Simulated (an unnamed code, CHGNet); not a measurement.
# 1T (CdI2-type) TiTe₂: lattice parameter c by level of theory

No measured value is used here.

```tsv
level (code)	value (Å)
CHGNet 0.3.0	7.503
LDA (unnamed code)	6.335
PBE (unnamed code)	6.962
PBEsol (unnamed code)	6.444
PBE-D3(BJ) (unnamed code)	6.379
PBE-D4 (unnamed code)	6.438
rVV10 (unnamed code)	6.615
r²SCAN (unnamed code)	6.901
r²SCAN-D4 (unnamed code)	6.654
r²SCAN+rVV10 (unnamed code)	6.591
HSE06 (unnamed code)	7.083
PBE0 (unnamed code)	7.037
```

CHGNet 0.3.0: the layers are the same 1T ones, but the gap between them is wider than at any first-principles level here; the potential was trained on PBE and PBE+U data, which have no dispersion term. LDA: LDA has no dispersion term either, though it tends to give short spacings of layers, chains or molecules. PBE, r²SCAN, HSE06, PBE0: for this layered solid the relaxed cell lies over 5 % above the published volume, where the minimum can be shallow. PBE, PBEsol, r²SCAN, HSE06, PBE0: the cell comes from a level without a dispersion term, which matters for the spacing of layers, chains or molecules. Cutoffs and k meshes differ between the levels. The unnamed code's density-functional and Hartree–Fock values are scalar-relativistic unless marked +SOC, with PAW data made under PBE.

Machine-learned potentials (CHGNet 0.3.0) are trained on DFT data: a solid inside that data is no test of them.

The unnamed code is a program for electronic structure.
